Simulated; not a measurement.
Born–Oppenheimer molecular dynamics of C2H4F2N2 (10 atoms, charge 0, multiplicity 1). It goes on from the last frame of an earlier run, with new velocities.

Computed with an electronic-structure code, UKS PBE-D4/STO-3G.

| Quantity | Value |
| --- | --- |
| ensemble | NVT, Nosé–Hoover chain |
| time step | 1 fs |
| steps asked | 212 |
| set temperature | 2000 K |
| thermostat | time constant 300 fs, chain length 1 |
| temperature schedule | 52 steps to 2000 K, then 159 steps to 10 K |
| seed | 109719 |

First frame:

```xyz
10
Properties=species:S:1:pos:R:3
F 0.617 -2.070 0.301
C 0.696 -0.774 -0.222
F 1.843 -0.664 -0.972
N -0.617 -0.267 -0.894
C -0.717 0.786 0.205
N 0.574 0.345 0.929
H -1.360 -1.039 -0.676
H -1.624 0.721 0.847
H -0.628 1.828 -0.191
H 1.278 1.093 0.600
```

(1) What does the run give?

(2) What happens to the structure?

(3) How do temperature and energy run in time?

Answers

(1) All steps were run.

```json
{"steps done": "212", "time covered": "212 fs", "mean temperature over the second half": "1089 K", "spread of the potential energy over the second half": "24.9 meV per atom", "mean potential energy of the second half above the start": "109.4 meV per atom"}
```

The conserved energy wandered by up to 8.9 meV per atom (net 3.2 meV per atom), which is poor conservation. The schedule's set-point averaged 661 K over the second half and the system 1089 K, so it lags behind the ramp. A run of 0.21 ps of so small a system gives no equilibrium averages. Limits of this set-up: minimal basis.

(2) The same pairs are bonded in the first frame and the last. Pairs count as bonded within 1.25 times the sum of covalent radii (0.12 Å more for H–H). This is one draw of velocities; another would differ in detail.

(3) 
```csv
time (fs),T (K),potential energy less start (eV),conserved less start (meV/atom)
0.0,2000,0.000,0.00
7.0,503,1.614,6.62
14.0,1211,0.827,1.05
21.0,1286,0.777,3.63
28.0,754,1.352,5.97
35.0,944,1.133,3.41
42.0,1157,0.965,8.36
49.0,1125,0.962,4.32
56.0,558,1.559,5.06
63.0,910,1.209,6.09
70.0,1355,0.718,2.48
77.0,748,1.390,6.23
84.0,1058,1.027,1.43
91.0,1485,0.587,1.02
98.0,590,1.577,6.56
105.0,1319,0.771,0.71
112.0,1095,1.040,3.73
119.0,1154,1.005,5.30
126.0,943,1.216,3.84
133.0,972,1.238,8.33
140.0,1138,1.033,4.17
147.0,814,1.392,5.70
154.0,1240,0.958,5.71
161.0,1396,0.781,3.34
168.0,848,1.375,5.42
175.0,1214,0.950,0.44
182.0,1175,1.012,2.28
189.0,983,1.235,4.73
196.0,1213,0.979,3.15
203.0,1159,1.024,3.08
210.0,860,1.340,5.61
```

Time of the run: 9.5 min on 1 thread of Arm Neoverse V2, on a shared host, peak memory 0.11 GiB.
